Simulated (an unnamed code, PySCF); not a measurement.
A molecule has these computed properties:

- dipole moment (ωB97X/def2-TZVPD, PySCF; gas phase, geometry ωB97X-D3(BJ)/def2-TZVPD) = 6.75 D
- orbital gap (M06-2X/def2-TZVPD, PySCF; gas phase, geometry PBE0-D3(BJ)/def2-TZVPD) = 5.63 eV
- mean static polarisability (PBE/def2-TZVPD, PySCF; gas phase, geometry ωB97X-D3(BJ)/def2-TZVPD) = 26.2 bohr³
- highest occupied level (B3LYP/def2-TZVPD, PySCF; gas phase, geometry ωB97X-D3(BJ)/def2-TZVPD) = -5.06 eV
- atomisation energy De (CCSD(T)/CBS(def2-TZVPPD,def2-QZVPPD), the unnamed code; geometry B3LYP-D3(BJ)/def2-TZVP (unnamed code). Frozen core, no spin-orbit coupling) = 187.8 kcal/mol
- orbital gap (r2SCAN/def2-TZVPD, PySCF; gas phase, geometry PBE0-D3(BJ)/def2-TZVPD) = 2.95 eV
- highest occupied level (r2SCAN/def2-TZVPD, PySCF; gas phase, geometry PBE0-D3(BJ)/def2-TZVPD) = -3.98 eV
- dipole moment (B3LYP/def2-TZVPD, PySCF; gas phase, geometry ωB97X-D3(BJ)/def2-TZVPD) = 6.63 D
- mean static polarisability (r2SCAN/def2-TZVPD, PySCF; gas phase, geometry PBE0-D3(BJ)/def2-TZVPD) = 22.8 bohr³

### Question
To which candidate do these values belong?
A. F3MoO+ (SMILES [O]=[Mo+]([F])([F])[F])
B. FNa (SMILES [F][Na])
C. HNaO (SMILES [OH][Na])
D. ClNa (SMILES [Na][Cl])

### Answer
C, HNaO (SMILES [OH][Na]). The others differ: F3MoO+ (SMILES [O]=[Mo+]([F])([F])[F]) has highest occupied level -17.21 eV (r2SCAN/def2-TZVPD, PySCF; gas phase, geometry r2SCAN-D4/def2-SVP) and orbital gap 5.59 eV (r2SCAN/def2-TZVPD, PySCF; gas phase, geometry r2SCAN-D4/def2-SVP); FNa (SMILES [F][Na]) has atomisation energy De 114.9 kcal/mol (CCSD(T)/CBS(def2-TZVPPD,def2-QZVPPD), the unnamed code) and mean static polarisability 14.2 bohr³ (r2SCAN/def2-TZVPD, PySCF; gas phase, geometry B3LYP-D3(BJ)/def2-TZVPD); ClNa (SMILES [Na][Cl]) has mean static polarisability 32.3 bohr³ (r2SCAN/def2-TZVPD, PySCF; gas phase, geometry PBE-D3(BJ)/def2-TZVPD) and mean static polarisability 36.5 bohr³ (PBE/def2-TZVPD, PySCF; gas phase, geometry PBE-D3(BJ)/def2-TZVPD).
